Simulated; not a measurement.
The input, for the program:

```yaml
crystal:
  periodic: [false, false, false]
  atoms:
    - {symbol: H, position_ang: [0.000000, 0.000000, -1.009000]}
    - {symbol: H, position_ang: [0.000000, 0.000000, 0.132000]}
    - {symbol: H, position_ang: [0.000000, 0.000000, 0.877000]}
basis:
  gaussian: {orbitals: x2c-TZVPPall}
magnetization: {spin_polarized: true, initial_magnetization: 1}
hamiltonian: {xc: hf}
output: {orbitals: {seedname: orbitals}}
```

```sh
$ dft run in.yaml --threads 1 --pin off --events-out ev --progress --plain --max-ram 2393MiB
```

**Question.** Roughly how long does this take on 1 thread of Arm Neoverse V1, shared host, and how much host memory?

**Answer.** 0.09 s wall and 0.19 GiB.

```
177 factors; their error is unknown
mean field evaluation 1: about -43.2852 eV, gradient 5.8e0 eV
mean field evaluation 2: about -43.6938 eV, gradient 2.5e0 eV
mean field evaluation 4: about -43.8046 eV, gradient 2.0e-1 eV
mean field evaluation 8: about -43.8049 eV, gradient 3.4e-4 eV
mean field -43.80487408 eV, -1.6097994305 hartree, gradient 2.0e-5 eV, S^2 0.764424; 0 other end points of the search recorded, 0 dependent functions left out
reference -43.80487408 eV, -1.6097994305 hartree; 2, 1 occupied and 40, 41 virtual orbitals, 177 factors
Total energy: -43.80487408 eV, -1.6097994305 hartree
Relativity: scalar
```
